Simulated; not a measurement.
Input file:

```yaml
crystal:
  periodic: [false, false, false]
  atoms:
    - {symbol: B, position_ang: [0.000000, 0.000000, 0.822294]}
    - {symbol: Be, position_ang: [0.000000, 0.000000, -1.050867]}
    - {symbol: H, position_ang: [0.000000, 1.003181, 1.484150]}
    - {symbol: H, position_ang: [0.000000, -1.003180, 1.484150]}
    - {symbol: H, position_ang: [0.000000, 0.000000, -2.392096]}
basis:
  gaussian: {orbitals: cc-pVDZ}
magnetization: {spin_polarized: true, initial_magnetization: 0}
correlation: {method: bccd, electrons: outside_noble_gas}
scf: {omitted_lower_state_checks: [cluster_reference]}
```

```sh
$ dft run in.yaml --threads 1 --pin off --events-out ev --progress --plain --max-ram 2393MiB
```

Output:

```
these checks for a lower state are left out or cut short: cluster_reference
389 factors; integrals over basis functions are off by at most 1.3e-3 eV
mean field evaluation 1: about -1114.8978 eV, gradient 8.1e0 eV
mean field evaluation 2: about -1114.9259 eV, gradient 8.2e0 eV
mean field evaluation 4: about -1115.6832 eV, gradient 1.8e-1 eV
mean field evaluation 8: about -1115.6829 eV, gradient 5.2e-4 eV
mean field evaluation 16: about -1115.4720 eV, gradient 1.4e0 eV
mean field -1115.68291716 eV, -41.0005909685 hartree, gradient 3.5e-6 eV, S^2 0.000000; 2 other end points of the search recorded, 0 dependent functions left out
2 core orbitals not correlated: weight in the atoms' cores, before any rotation towards them, 1.000 or more for the frozen orbitals, at most 0.000 for the correlated occupied ones
reference -1115.68291716 eV, -41.0005909685 hartree; 4, 4 occupied and 37, 37 virtual orbitals, 389 factors
second order -3.31939230 eV of doubles, -0.00000000 eV of singles
cycle   1  -3.98649511 eV  change   -6.7e-1 eV  update   5.8e-2
cycle   2  -4.21895289 eV  change   -2.3e-1 eV  update   2.1e-2
cycle   3  -4.22698681 eV  change   -8.0e-3 eV  update   5.7e-3
cycle   4  -4.22736501 eV  change   -3.8e-4 eV  update   1.9e-3
cycle   5  -4.22724372 eV  change    1.2e-4 eV  update   7.7e-4
cycle   6  -4.22712474 eV  change    1.2e-4 eV  update   2.4e-4
cycle   7  -4.22720790 eV  change   -8.3e-5 eV  update   9.1e-5
cycle   8  -4.22724062 eV  change   -3.3e-5 eV  update   3.2e-5
cycle   9  -4.22723077 eV  change    9.8e-6 eV  update   9.9e-6
cycle  10  -4.22722874 eV  change    2.0e-6 eV  update   3.1e-6
Total energy: -1119.91014590 eV, -41.1559387593 hartree
Checks for a lower state left out: cluster_reference
```

Ran on 1 thread of Arm Neoverse V1, shared host: 0.9 s wall, 0.16 GiB peak host memory.
